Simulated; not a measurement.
Compare A (`C=C/C=C/C`) with its isomer B (`C=CC(=C)C`).

Isolated molecules relaxed with PBE0-D4/def2-TZVP; ΔE leaves out vibrations. CCSD(T)/CBS adds triple-zeta CCSD(T) − MP2 to the extrapolated MP2 energy (def2 sets, frozen cores). Functionals use def2-TZVPP. One conformer a species, not always the lowest.

A:

Z-matrix (Å, degrees):
```
C
C 1 1.487
H 1 1.092 2 111.5
H 1 1.095 2 111.1 3 -120.8
H 1 1.095 2 111.1 3 120.8
C 2 1.335 1 125.1 3 -0.1
H 2 1.089 1 116.6 3 180.0
C 6 1.447 2 124.0 1 -180.0
H 6 1.089 2 119.3 1 0.0
C 8 1.333 6 124.5 2 180.0
H 8 1.088 6 116.3 2 -0.0
H 10 1.083 8 121.6 6 180.0
H 10 1.085 8 121.3 6 0.0
```

B:

```xyz
13

C     1.0849    1.1963   -1.1636
C     0.6858   -0.0522   -0.9279
C    -0.1991   -0.4712    0.1537
C    -0.5236   -1.7613    0.2793
C    -0.7197    0.5668    1.0962
H     1.7452    1.4261   -1.9909
H     0.7694    2.0282   -0.5440
H     1.0331   -0.8489   -1.5816
H    -0.1401   -2.5059   -0.4096
H    -1.1784   -2.1088    1.0700
H    -1.3648    0.1200    1.8527
H    -1.2935    1.3293    0.5614
H     0.1009    1.0817    1.6044
```

Q: Which is lower in electronic energy at CCSD(T)/CBS, and by how much? (An estimate is asked.)

A: the program gave: B, by 2.3 kJ/mol.

Q: Give E(B) − E(A) in kJ/mol with BLYP-D4, MP2/def2-TZVPP, CCSD(T)/def2-SVP, PBE0-D4, CCSD/def2-TZVPP, HF/def2-TZVPP, r2SCAN-D4. (Estimate.)

A: The calculation gave: BLYP-D4 1.3, MP2/def2-TZVPP -2.9, CCSD(T)/def2-SVP 0.2, PBE0-D4 1.2, CCSD/def2-TZVPP -1.2, HF/def2-TZVPP 4.0, r2SCAN-D4 1.2. The order is the other way round with BLYP-D4, PBE0-D4, HF/def2-TZVPP, r2SCAN-D4.

Q: Does the order hold for the free energy at 298.15 K (harmonic terms from PBE0-D4)? (An estimate is asked.)

A: the program gave: Too close to call: G(B) − G(A) = -0.7 kJ/mol, for one conformer each.

Largest T1 diagnostic: 0.011.

The D4 term adds −4.1 kJ/mol with B3LYP and −2.2 kJ/mol with PBE0; it sums over pairs of atoms, weighted by their polarisabilities, and B3LYP, whose exchange is more repulsive, gets the larger term. From BLYP to BHLYP (50 % exact exchange), in def2-TZVPP and without D4, E(B) − E(A) moves by −3.7 kJ/mol.

B3LYP here is the variant with VWN-RPA as its local correlation; programs differ in this.

Wall times of runs on species here (13 atoms): BLYP-D4/def2-TZVPP single point (2 runs), 2 to 2.1 s each; PBE0-D4/def2-TZVPP single point (2 runs), 2.4 to 2.7 s each; r2SCAN-D4/def2-TZVPP single point (2 runs), 4.1 to 4.8 s each; PBE0-D4/def2-TZVP relaxation (2 runs), 20 to 23 s each; PBE0-D4/def2-TZVP vibrational analysis (2 runs), 2.5 to 2.7 min each; CCSD(T)/def2-TZVPP single point (2 runs), 2.5 to 2.9 min each. They ran on 4 threads of Arm Neoverse V1 (where recorded). Some hosts were shared, and the program was a development build.
